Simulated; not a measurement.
Input (PBE0/def2-TZVP):

Input:
```yaml
crystal:
  periodic: [false, false, false]
  atoms:
    - {symbol: S, position_ang: [-0.00000000, -0.00000000, -0.95184987]}
    - {symbol: S, position_ang: [0.00000000, 0.00000000, 0.95184987]}
basis:
  gaussian:
    orbitals: def2-TZVP
hamiltonian:
  xc: {name: PBE0}
magnetization: {spin_polarized: true, initial_magnetization: 2}
relax: {f_tol: 0.003, max_steps: 100}
```

Output:

```
Functional definition: PBE0
integrals: 0.01 GiB planned
542 factors; their error is unknown
mean field: 0.23 GiB planned
mean field evaluation 1: about -21663.2042 eV, gradient 5.4e0 eV
mean field evaluation 2: about -21663.3214 eV, gradient 4.2e0 eV
mean field evaluation 4: about -21663.4054 eV, gradient 2.6e-1 eV
mean field evaluation 8: about -21663.4541 eV, gradient 7.1e-4 eV
mean field -21663.45414501 eV, -796.1172558125 hartree, gradient 2.1e-5 eV, S^2 2.011250; 0 other end points of the search recorded, 0 dependent functions left out
the calculation of the forces begins
reference -21663.45416271 eV, -796.1172564631 hartree; 17, 15 occupied and 57, 59 virtual orbitals, 542 factors
relax step   1: F+E_penalty+E_count = -21663.45414501 eV  Δ(F+E_penalty+E_count) = +0.000e0 eV  max|allowed force component| = 5.515e-1 eV/Å  Δτ_max = 0.0000 Å  (28 SCF iters, accepted)
these checks for a lower state are left out or cut short: starts, cluster_reference, orbital_swaps, neighbouring_geometries, increment
integrals: 0.01 GiB planned
542 factors; their error is unknown
mean field: 0.23 GiB planned
mean field evaluation 16: about -21663.4100 eV, gradient 2.5e-3 eV
mean field -21663.45893743 eV, -796.1174319307 hartree, gradient 8.6e-5 eV, S^2 2.011239; 0 other end points of the search recorded, 0 dependent functions left out
the calculation of the forces begins
reference -21663.45895513 eV, -796.1174325812 hartree; 17, 15 occupied and 57, 59 virtual orbitals, 542 factors
relax step   2: F+E_penalty+E_count = -21663.45893743 eV  Δ(F+E_penalty+E_count) = -4.792e-3 eV  max|allowed force component| = 4.349e-2 eV/Å  Δτ_max = 0.0093 Å  (28 SCF iters, accepted)
these checks for a lower state are left out or cut short: starts, cluster_reference, orbital_swaps, neighbouring_geometries, increment
integrals: 0.01 GiB planned
542 factors; their error is unknown
mean field: 0.23 GiB planned
mean field -21663.45896568 eV, -796.1174329688 hartree, gradient 3.0e-5 eV, S^2 2.011240; 0 other end points of the search recorded, 0 dependent functions left out
the calculation of the forces begins
reference -21663.45898338 eV, -796.1174336193 hartree; 17, 15 occupied and 57, 59 virtual orbitals, 542 factors
relax step   3: F+E_penalty+E_count = -21663.45896568 eV  Δ(F+E_penalty+E_count) = -2.825e-5 eV  max|allowed force component| = 3.167e-4 eV/Å  Δτ_max = 0.0007 Å  (23 SCF iters, accepted)
integrals: 0.01 GiB planned
542 factors; their error is unknown
mean field: 0.23 GiB planned
mean field evaluation 32: about -21663.4101 eV, gradient 4.8e-2 eV
mean field -21663.45896568 eV, -796.1174329688 hartree, gradient 3.0e-5 eV, S^2 2.011240; 1 other end points of the search recorded, 0 dependent functions left out
the calculation of the forces begins
reference -21663.45898338 eV, -796.1174336193 hartree; 17, 15 occupied and 57, 59 virtual orbitals, 542 factors
Total energy: -21663.45898338 eV, -796.1174336193 hartree
Atom 0 at    -0.000000     0.000000    -0.943233 Å, force    -0.000000    -0.000000     0.000317 eV/Å
Atom 1 at     0.000000    -0.000000     0.943233 Å, force     0.000000     0.000000    -0.000317 eV/Å
Dipole moment:     0.000000    -0.000000    -0.000000 e Å
```
